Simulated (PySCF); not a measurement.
A molecule has these computed properties:

| Quantity | Result |
|---|---|
| mean static polarisability (PBE0/def2-TZVPD, PySCF; gas phase, geometry PBE0-D3(BJ)/def2-TZVPD) | 17.5 bohr³ |
| orbital gap (ωB97X/def2-TZVPD, PySCF; gas phase, geometry PBE0-D3(BJ)/def2-TZVPD) | 13.67 eV |
| highest occupied level (ωB97X/def2-TZVPD, PySCF; gas phase, geometry PBE0-D3(BJ)/def2-TZVPD) | -12.29 eV |
| orbital gap (PBE0/def2-TZVPD, PySCF; gas phase, geometry PBE0-D3(BJ)/def2-TZVPD) | 9.51 eV |
| dipole moment (PBE0/def2-TZVPD, PySCF; gas phase, geometry PBE0-D3(BJ)/def2-TZVPD) | 0.73 D |
| dipole moment (ωB97X/def2-TZVPD, PySCF; gas phase, geometry PBE0-D3(BJ)/def2-TZVPD) | 0.71 D |
| mean static polarisability (ωB97X/def2-TZVPD, PySCF; gas phase, geometry PBE0-D3(BJ)/def2-TZVPD) | 17.5 bohr³ |
| highest occupied level (PBE0/def2-TZVPD, PySCF; gas phase, geometry PBE0-D3(BJ)/def2-TZVPD) | -9.69 eV |

### Question
Which substance is it?
A. HBeF (SMILES [BeH][F])
B. BeF2 (SMILES [F][Be][F])
C. BaF2 (SMILES [F][Ba][F])
D. HBe (SMILES [BeH], multiplicity 2)

### Answer
A, HBeF (SMILES [BeH][F]). The others differ: HBe (SMILES [BeH], multiplicity 2) has dipole moment 0.18 D (ωB97X/def2-TZVPD, PySCF) and dipole moment 0.26 D (PBE0/def2-TZVPD, PySCF); BaF2 (SMILES [F][Ba][F]) has dipole moment 7.00 D (ωB97X/def2-TZVPD, PySCF; gas phase, geometry B3LYP-D3(BJ)/def2-TZVP) and mean static polarisability 31.0 bohr³ (ωB97X/def2-TZVPD, PySCF; gas phase, geometry B3LYP-D3(BJ)/def2-TZVP); BeF2 (SMILES [F][Be][F]) has dipole moment 0.00 D (PBE0/def2-TZVPD, PySCF; gas phase, geometry PBE0-D3(BJ)/def2-TZVP) and dipole moment 0.00 D (ωB97X/def2-TZVPD, PySCF; gas phase, geometry PBE0-D3(BJ)/def2-TZVP).
